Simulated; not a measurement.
Born–Oppenheimer molecular dynamics of C2H4 + FH (8 atoms, charge 0, multiplicity 1). It starts from a relaxed structure.

These are results of RKS B3LYP-D4/STO-3G, not measurements.

| Item | Value |
| --- | --- |
| ensemble | NVE (velocity Verlet) |
| time step | 0.5 fs |
| steps asked | 500 |
| starting velocities drawn for | 300 K |
| seed | 595927 |

First frame:

```xyz
8
Properties=species:S:1:pos:R:3
F -0.094 -0.652 -2.244
H 0.016 0.127 -2.850
C -0.089 -0.263 1.403
C 0.117 0.442 0.291
H -0.352 -1.328 1.375
H -0.010 0.176 2.406
H 0.378 1.507 0.346
H 0.035 -0.008 -0.726
```

Problem. What does the run give?

Solution. The run went to its last step.

```
steps done                                               : 500
time covered                                             : 250 fs
mean temperature over the second half                    : 169 K
spread of the potential energy over the second half      : 3.9 meV per atom
mean potential energy of the second half above the start : 12.8 meV per atom
```

The conserved energy stayed within 0.084 meV per atom of its start (net change 0.039 meV per atom), so the integration is sound. The temperature averaged 0.56 of the 300 K drawn at the start: a run that starts near a minimum puts about half its kinetic energy into the potential. A run of 0.25 ps of so small a system gives no equilibrium averages. Limits of this set-up: minimal basis.

Problem. What happens to the structure?

Solution. The same pairs are bonded in the first frame and the last. Pairs count as bonded within 1.25 times the sum of covalent radii (0.12 Å more for H–H). This is one draw of velocities; another would differ in detail.

Problem. How do temperature and energy run in time?

Solution. 
```json
{"time (fs)": "0.0", "T (K)": "300", "potential energy less start (eV)": "0.000", "conserved less start (meV/atom)": "0.00"}
{"time (fs)": "8.0", "T (K)": "178", "potential energy less start (eV)": "0.095", "conserved less start (meV/atom)": "0.05"}
{"time (fs)": "16.0", "T (K)": "186", "potential energy less start (eV)": "0.088", "conserved less start (meV/atom)": "0.04"}
{"time (fs)": "24.0", "T (K)": "129", "potential energy less start (eV)": "0.134", "conserved less start (meV/atom)": "0.07"}
{"time (fs)": "32.0", "T (K)": "124", "potential energy less start (eV)": "0.137", "conserved less start (meV/atom)": "0.07"}
{"time (fs)": "40.0", "T (K)": "192", "potential energy less start (eV)": "0.084", "conserved less start (meV/atom)": "0.03"}
{"time (fs)": "48.0", "T (K)": "103", "potential energy less start (eV)": "0.154", "conserved less start (meV/atom)": "0.08"}
{"time (fs)": "56.0", "T (K)": "132", "potential energy less start (eV)": "0.131", "conserved less start (meV/atom)": "0.04"}
{"time (fs)": "64.0", "T (K)": "125", "potential energy less start (eV)": "0.136", "conserved less start (meV/atom)": "0.04"}
{"time (fs)": "72.0", "T (K)": "133", "potential energy less start (eV)": "0.130", "conserved less start (meV/atom)": "0.03"}
{"time (fs)": "80.0", "T (K)": "169", "potential energy less start (eV)": "0.102", "conserved less start (meV/atom)": "0.02"}
{"time (fs)": "88.0", "T (K)": "91", "potential energy less start (eV)": "0.162", "conserved less start (meV/atom)": "0.07"}
{"time (fs)": "96.0", "T (K)": "178", "potential energy less start (eV)": "0.095", "conserved less start (meV/atom)": "0.04"}
{"time (fs)": "104.0", "T (K)": "166", "potential energy less start (eV)": "0.105", "conserved less start (meV/atom)": "0.07"}
{"time (fs)": "112.0", "T (K)": "173", "potential energy less start (eV)": "0.099", "conserved less start (meV/atom)": "0.04"}
{"time (fs)": "120.0", "T (K)": "187", "potential energy less start (eV)": "0.088", "conserved less start (meV/atom)": "0.06"}
{"time (fs)": "128.0", "T (K)": "143", "potential energy less start (eV)": "0.123", "conserved less start (meV/atom)": "0.06"}
{"time (fs)": "136.0", "T (K)": "205", "potential energy less start (eV)": "0.074", "conserved less start (meV/atom)": "0.02"}
{"time (fs)": "144.0", "T (K)": "238", "potential energy less start (eV)": "0.048", "conserved less start (meV/atom)": "0.01"}
{"time (fs)": "152.0", "T (K)": "208", "potential energy less start (eV)": "0.072", "conserved less start (meV/atom)": "0.03"}
{"time (fs)": "160.0", "T (K)": "218", "potential energy less start (eV)": "0.064", "conserved less start (meV/atom)": "0.03"}
{"time (fs)": "168.0", "T (K)": "124", "potential energy less start (eV)": "0.137", "conserved less start (meV/atom)": "0.07"}
{"time (fs)": "176.0", "T (K)": "145", "potential energy less start (eV)": "0.121", "conserved less start (meV/atom)": "0.06"}
{"time (fs)": "184.0", "T (K)": "138", "potential energy less start (eV)": "0.126", "conserved less start (meV/atom)": "0.03"}
{"time (fs)": "192.0", "T (K)": "106", "potential energy less start (eV)": "0.151", "conserved less start (meV/atom)": "0.07"}
{"time (fs)": "200.0", "T (K)": "123", "potential energy less start (eV)": "0.137", "conserved less start (meV/atom)": "0.04"}
{"time (fs)": "208.0", "T (K)": "110", "potential energy less start (eV)": "0.147", "conserved less start (meV/atom)": "0.05"}
{"time (fs)": "216.0", "T (K)": "217", "potential energy less start (eV)": "0.064", "conserved less start (meV/atom)": "0.02"}
{"time (fs)": "224.0", "T (K)": "197", "potential energy less start (eV)": "0.080", "conserved less start (meV/atom)": "0.02"}
{"time (fs)": "232.0", "T (K)": "214", "potential energy less start (eV)": "0.067", "conserved less start (meV/atom)": "0.05"}
{"time (fs)": "240.0", "T (K)": "179", "potential energy less start (eV)": "0.095", "conserved less start (meV/atom)": "0.05"}
{"time (fs)": "248.0", "T (K)": "148", "potential energy less start (eV)": "0.119", "conserved less start (meV/atom)": "0.08"}
```

Run time: 3.7 min on 1 thread of Arm Neoverse V2, on a shared host, peak memory 0.07 GiB.
